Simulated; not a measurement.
Reaction (substitution at a C–N bond): `C=CCN` + H–F → `C=CCF` + NH₃

Calculated with an electronic-structure code (gas phase, PBE0-D4/def2-TZVP geometries, no zero-point term in ΔE). CCSD(T)/CBS adds triple-zeta CCSD(T) − MP2 to the extrapolated MP2 energy (def2 sets, frozen cores). This one scheme is used for every species. DFT in def2-TZVPP. HSE06 is defined as in plane-wave codes. Each species was taken in one conformer, which may not be the lowest.

`C=CCN`:

```xyz
11

C     1.614   -0.216    0.902
C     0.596    0.417    0.340
C    -0.727   -0.197    0.026
N    -1.053   -0.034   -1.388
H     2.546    0.290    1.126
H     1.550   -1.269    1.160
H     0.700    1.473    0.091
H    -1.482    0.246    0.698
H    -0.691   -1.266    0.252
H    -1.980   -0.395   -1.577
H    -1.071    0.951   -1.630
```

H–F:

Cartesian coordinates in Å:
```
F -0.364 0.008 0.281
H 0.364 -0.008 -0.281
```

`C=CCF`:

```xyz
9

C    -0.325   -0.463    1.259
C     0.235    0.356    0.384
C     0.152    0.208   -1.093
F    -0.586   -0.895   -1.460
H    -0.226   -0.297    2.325
H    -0.900   -1.322    0.934
H     0.810    1.217    0.719
H    -0.316    1.092   -1.543
H     1.154    0.103   -1.526
```

NH₃:

```xyz
4

N     0.100   -0.158   -0.211
H     0.268    0.829   -0.366
H    -0.899   -0.274   -0.095
H     0.532   -0.397    0.673
```

```json
{"level": "BLYP-D4", "ΔE (kcal/mol)": "-1.9"}
{"level": "r2SCANh-D4", "ΔE (kcal/mol)": "-1.6"}
{"level": "BHLYP-D4", "ΔE (kcal/mol)": "-1.5"}
{"level": "r2SCAN0", "ΔE (kcal/mol)": "-1.2"}
{"level": "HSE06", "ΔE (kcal/mol)": "-0.7"}
{"level": "MP2/def2-SVP", "ΔE (kcal/mol)": "1.1"}
{"level": "MP2/def2-TZVPP", "ΔE (kcal/mol)": "2.5"}
{"level": "SCS-MP2/def2-TZVPP", "ΔE (kcal/mol)": "1.1"}
```

What does CCSD(T)/CBS give? (Estimate.)

The program gave: +1.4 kcal/mol. The listed levels differ from it by -3.3, -3.0, -2.9, -2.6, -2.1, -0.3, 1.1, -0.3 kcal/mol.

Largest T1 diagnostic among the species: 0.011.

From BLYP to BHLYP (50 % exact exchange), in def2-TZVPP and without D4, ΔE moves by +1.2 kcal/mol. In def2-TZVPP, CCSD(T) changes the Hartree–Fock value by +3.8 kcal/mol (the triples alone add +0.3 kcal/mol) and MP2 changes it by +5.5 kcal/mol.

CCSD(T)/CBS has its own doubt, a few kJ/mol and more with outer-core shells, so smaller differences from it don't rank the levels.

Wall-clock times of runs on species here (2 to 11 atoms): BLYP-D4/def2-TZVPP single point (4 runs), 0.15 to 1.8 s each on 2 threads; PBE0-D4/def2-TZVPP single point (4 runs), 0.15 to 2.4 s each on 2 threads; CCSD(T)/def2-SVP single point (4 runs), 0.15 to 3.7 s each on 2 threads; CCSD(T)/def2-TZVPP single point (4 runs), 0.25 to 61 s each on 2 threads, plus one NVIDIA H100 GPU for one of the runs; PBE0-D4/def2-TZVP relaxation (4 runs), 0.76 to 18 s each on 2 threads; PBE0-D4/def2-TZVP vibrational analysis (4 runs), 1.2 to 89 s each on 2 threads. The processor was AMD EPYC 7R13 (where recorded). Some hosts and some GPUs were shared, so the times are rough. The program was a development build.
